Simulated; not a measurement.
Several starts with the same atoms were relaxed. AlCl3, drawn as [Cl][Al]([Cl])[Cl]. Multiplicity 1 throughout.

Atoms are numbered as in this geometry, which each start damages in one way:

```xyz
4

Al    -0.0034     0.0044     0.0071
Cl    -1.7118    -1.0768    -0.1708
Cl     0.0905     1.8912    -0.7337
Cl     1.6247    -0.8187     0.8974
```
Charge 0, spin multiplicity 1.

Method: PBE0/def2-TZVP, restricted.

|  | start | first stationary point | final structure | point group | ΔE (kcal/mol) |
|---|---|---|---|---|---|
| A | all coordinates scaled by 0.88 | minimum | same bonds | D3h | 0.0 |
| B | all coordinates scaled by 1.25 | minimum | same bonds | D3h | 0.0 |
| C | positions of Al1 and Cl2 exchanged | minimum of the loosely bound pieces | complex of AlCl + Cl2 (closest contact Cl···Cl 3.1 Å), ClCl.[Al][Cl] | Cs | 125.1 |
| D | bond Al1-Cl3 stretched by 0.9 A | minimum | same bonds | D3h | 0.0 |

ΔE is the electronic energy of the final structure above the lowest one found. Bonds are judged by distance (1.2 times the sum of covalent radii, 1.32 for bridging hydrogen, 1.5 where pieces are held stiffly; atoms across a flat four-ring of two O, N, S or halogen bridges, and doubly bridged s-block atoms, are not joined). These are local relaxations, not a global search.
C: Distances between the pieces and their soft modes are only loosely converged.
